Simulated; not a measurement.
Start from `CCCNC` and change one atom or group to get `CNCSC`.

PBE0-D4/def2-TZVP geometries, multiplicity 1. Each molecule was computed in one conformer, which needn't be the lowest.

```
                                      property  `CCCNC`
             LUMO energy (PBE/def2-TZVPP) / eV     0.34
            HOMO energy (PBE0/def2-TZVPP) / eV    -6.36
       HOMO–LUMO gap (ωB97M-V/def2-TZVPP) / eV    11.31
         HOMO–LUMO gap (B3LYP/def2-TZVPP) / eV     6.96
size of the dipole moment (PBE/def2-TZVPP) / D     0.91
           HOMO–LUMO gap (PBE/def2-TZVPP) / eV     5.29
```

(1) What does the change do to each property? (Estimate.)

Answers

(1) The calculation gave: 
| property | `CNCSC` | shift |
| --- | --- | --- |
| LUMO energy (PBE/def2-TZVPP) / eV | -0.22 | -0.56 |
| HOMO energy (PBE0/def2-TZVPP) / eV | -6.14 | 0.22 |
| HOMO–LUMO gap (ωB97M-V/def2-TZVPP) / eV | 10.82 | -0.49 |
| HOMO–LUMO gap (B3LYP/def2-TZVPP) / eV | 6.35 | -0.61 |
| size of the dipole moment (PBE/def2-TZVPP) / D | 0.76 | -0.15 |
| HOMO–LUMO gap (PBE/def2-TZVPP) / eV | 4.67 | -0.62 |

With PBE0 the HOMO rises by 0.22 eV and the LUMO falls by 0.43 eV, so the gap narrows by about 0.65 eV. PBE moves the HOMO by 0.06 eV and ωB97M-V by 0.35 eV. Dipoles are sizes alone; their direction can turn.

B3LYP here is the variant with VWN-RPA as its local correlation; programs differ in this.

Positive LUMOs are unbound, so they and the gaps depend on the basis.

Wall times of runs on species here (14 to 16 atoms): PBE0-D4/def2-TZVPP single point (2 runs), 3.2 to 5.5 s each; B97M-V/def2-TZVPP single point, 6 s; wB97M-V/def2-TZVPP single point (2 runs), 9.5 to 20 s each; PBE0-D4/def2-TZVP relaxation (2 runs), 18 to 54 s each; PBE0-D4/def2-TZVP vibrational analysis, 2.6 min. They ran on 4 threads of AMD EPYC 7R13 or Intel Xeon Platinum 8581C. The hosts were shared, so the times are rough. The program was a development build.
